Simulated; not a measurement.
Born–Oppenheimer molecular dynamics of C2H4NO (8 atoms, charge -1, multiplicity 1). It starts from a relaxed structure.

Method: RKS PBE-D4/def2-SVP.

```
ensemble        : NVT, Nosé–Hoover chain
time step       : 1 fs
steps asked     : 150
set temperature : 300 K
thermostat      : time constant 20 fs, chain length 3
seed            : 369903
```

Frames 1 fs apart, positions in Å, forces in eV/Å.

Velocities at 70.0 fs (Å/ps):

```
C 3.38 -9.01 5.38
C 0.03 3.67 1.31
N 1.06 1.91 -1.98
O -3.45 -0.52 -0.31
H 8.62 -1.06 18.08
H -0.03 30.15 -45.07
H -12.53 21.97 -8.12
H 3.27 -5.82 -12.11
```

```xyz
8
Properties=species:S:1:pos:R:3:forces:R:3 time_fs=70.0 energy_less_start_eV=0.192 T=416
C -0.052 0.883 -0.224 0.20 1.02 -1.27
C 0.438 -0.469 0.203 -1.29 -0.01 -0.63
N 1.490 -0.955 0.546 1.79 -0.60 0.69
O -0.896 -1.239 0.101 -0.40 -0.31 0.31
H -0.642 0.869 -1.167 -0.17 -0.32 -0.10
H -0.738 1.287 0.499 -0.94 0.42 0.97
H 0.680 1.690 -0.411 0.68 -0.19 0.23
H -0.623 -2.032 0.609 0.13 -0.01 -0.19
8
Properties=species:S:1:pos:R:3:forces:R:3 time_fs=71.0 energy_less_start_eV=0.257 T=343
C -0.048 0.874 -0.219 0.66 1.73 -1.44
C 0.437 -0.466 0.204 -1.07 -0.28 -0.39
N 1.492 -0.954 0.544 1.63 -0.55 0.62
O -0.900 -1.240 0.101 -0.37 -0.30 0.29
H -0.634 0.867 -1.150 -0.34 -0.42 -0.55
H -0.742 1.319 0.459 -1.16 0.42 1.37
H 0.671 1.711 -0.418 0.53 -0.59 0.29
H -0.619 -2.038 0.596 0.13 0.00 -0.18
8
Properties=species:S:1:pos:R:3:forces:R:3 time_fs=72.0 energy_less_start_eV=0.300 T=291
C -0.044 0.867 -0.215 0.50 2.61 -1.22
C 0.436 -0.462 0.204 -0.74 -0.63 -0.10
N 1.495 -0.952 0.543 1.33 -0.44 0.50
O -0.903 -1.241 0.101 -0.33 -0.28 0.26
H -0.629 0.860 -1.137 -0.42 -0.48 -0.85
H -0.758 1.355 0.431 -0.88 0.13 1.24
H 0.666 1.727 -0.422 0.41 -0.91 0.33
H -0.614 -2.044 0.581 0.13 -0.01 -0.16
8
Properties=species:S:1:pos:R:3:forces:R:3 time_fs=73.0 energy_less_start_eV=0.325 T=262
C -0.040 0.862 -0.212 -0.15 3.46 -0.93
C 0.434 -0.459 0.205 -0.36 -0.99 0.19
N 1.499 -0.951 0.542 0.92 -0.28 0.36
O -0.907 -1.242 0.101 -0.25 -0.24 0.24
H -0.629 0.849 -1.133 -0.36 -0.48 -0.88
H -0.782 1.394 0.415 -0.28 -0.36 0.82
H 0.666 1.734 -0.424 0.34 -1.08 0.33
H -0.607 -2.050 0.564 0.13 -0.03 -0.13
8
Properties=species:S:1:pos:R:3:forces:R:3 time_fs=74.0 energy_less_start_eV=0.343 T=242
C -0.036 0.859 -0.210 -0.99 4.00 -0.83
C 0.432 -0.457 0.206 0.01 -1.30 0.46
N 1.503 -0.950 0.541 0.49 -0.10 0.21
O -0.912 -1.243 0.101 -0.14 -0.22 0.23
H -0.632 0.833 -1.137 -0.16 -0.42 -0.65
H -0.809 1.429 0.406 0.33 -0.83 0.39
H 0.669 1.730 -0.422 0.35 -1.08 0.31
H -0.600 -2.057 0.546 0.11 -0.05 -0.12
8
Properties=species:S:1:pos:R:3:forces:R:3 time_fs=75.0 energy_less_start_eV=0.355 T=233
C -0.032 0.860 -0.209 -1.77 4.05 -0.91
C 0.430 -0.456 0.207 0.30 -1.50 0.66
N 1.508 -0.950 0.541 0.06 0.06 0.06
O -0.916 -1.244 0.101 -0.01 -0.22 0.25
H -0.636 0.813 -1.147 0.11 -0.31 -0.27
H -0.833 1.456 0.402 0.77 -1.16 0.08
H 0.675 1.716 -0.417 0.44 -0.89 0.23
H -0.591 -2.064 0.527 0.09 -0.04 -0.11
8
Properties=species:S:1:pos:R:3:forces:R:3 time_fs=76.0 energy_less_start_eV=0.349 T=245
C -0.030 0.864 -0.208 -2.39 3.59 -1.02
C 0.427 -0.456 0.209 0.51 -1.54 0.79
N 1.513 -0.949 0.540 -0.32 0.19 -0.06
O -0.920 -1.246 0.102 0.14 -0.24 0.27
H -0.639 0.789 -1.160 0.38 -0.15 0.11
H -0.850 1.472 0.398 1.02 -1.30 -0.09
H 0.686 1.694 -0.410 0.61 -0.53 0.12
H -0.581 -2.071 0.507 0.04 -0.01 -0.11
8
Properties=species:S:1:pos:R:3:forces:R:3 time_fs=77.0 energy_less_start_eV=0.317 T=292
C -0.029 0.871 -0.208 -2.74 2.75 -1.10
C 0.426 -0.457 0.211 0.64 -1.42 0.84
N 1.518 -0.948 0.539 -0.63 0.27 -0.15
O -0.925 -1.247 0.103 0.29 -0.27 0.30
H -0.639 0.764 -1.172 0.57 0.03 0.39
H -0.858 1.476 0.393 1.09 -1.28 -0.15
H 0.702 1.666 -0.401 0.80 -0.11 0.00
H -0.571 -2.079 0.485 -0.01 0.02 -0.12
8
Properties=species:S:1:pos:R:3:forces:R:3 time_fs=78.0 energy_less_start_eV=0.258 T=374
C -0.031 0.880 -0.209 -2.68 1.76 -1.13
C 0.425 -0.460 0.214 0.68 -1.17 0.82
N 1.522 -0.947 0.539 -0.87 0.31 -0.22
O -0.929 -1.249 0.104 0.42 -0.31 0.32
H -0.633 0.740 -1.180 0.66 0.22 0.51
H -0.854 1.468 0.387 0.96 -1.08 -0.08
H 0.727 1.637 -0.393 0.89 0.23 -0.10
H -0.560 -2.086 0.462 -0.07 0.05 -0.12
8
Properties=species:S:1:pos:R:3:forces:R:3 time_fs=79.0 energy_less_start_eV=0.184 T=473
C -0.035 0.891 -0.211 -2.02 0.80 -1.20
C 0.424 -0.463 0.218 0.65 -0.84 0.74
N 1.526 -0.945 0.538 -1.02 0.30 -0.25
O -0.933 -1.251 0.105 0.53 -0.34 0.32
H -0.621 0.717 -1.184 0.64 0.37 0.48
H -0.842 1.449 0.380 0.60 -0.69 0.15
H 0.760 1.609 -0.385 0.74 0.34 -0.14
H -0.551 -2.094 0.437 -0.12 0.05 -0.10
8
Properties=species:S:1:pos:R:3:forces:R:3 time_fs=80.0 energy_less_start_eV=0.135 T=541
C -0.041 0.902 -0.214 -0.73 -0.06 -1.35
C 0.424 -0.467 0.223 0.55 -0.46 0.63
N 1.529 -0.944 0.537 -1.07 0.24 -0.24
O -0.937 -1.253 0.106 0.60 -0.34 0.31
H -0.603 0.697 -1.183 0.50 0.48 0.28
H -0.824 1.424 0.374 -0.01 -0.13 0.55
H 0.801 1.585 -0.379 0.31 0.24 -0.10
H -0.542 -2.100 0.412 -0.15 0.04 -0.08
8
Properties=species:S:1:pos:R:3:forces:R:3 time_fs=81.0 energy_less_start_eV=0.146 T=534
C -0.048 0.914 -0.218 0.93 -0.80 -1.48
C 0.424 -0.471 0.228 0.39 -0.08 0.47
N 1.531 -0.942 0.535 -1.04 0.15 -0.21
O -0.940 -1.255 0.107 0.66 -0.33 0.29
H -0.580 0.682 -1.179 0.26 0.53 -0.04
H -0.805 1.397 0.374 -0.72 0.48 1.03
H 0.845 1.563 -0.374 -0.30 0.04 -0.02
H -0.535 -2.107 0.385 -0.18 0.00 -0.04
```

Of the whole run (150 fs, mean temperature of the second half 302 K): The conserved energy stayed within 1.2 meV per atom of its start (net change 0.34 meV per atom), so the integration is sound. A run of 0.15 ps of so small a system gives no equilibrium averages. Limits of this set-up: an anion without diffuse functions, the dipole of an ion depends on the origin.

Run time: 97 s on 1 thread of Intel(R) Xeon(R) Platinum 8559C (Emerald Rapids), with other jobs on the host, peak memory 0.24 GiB.
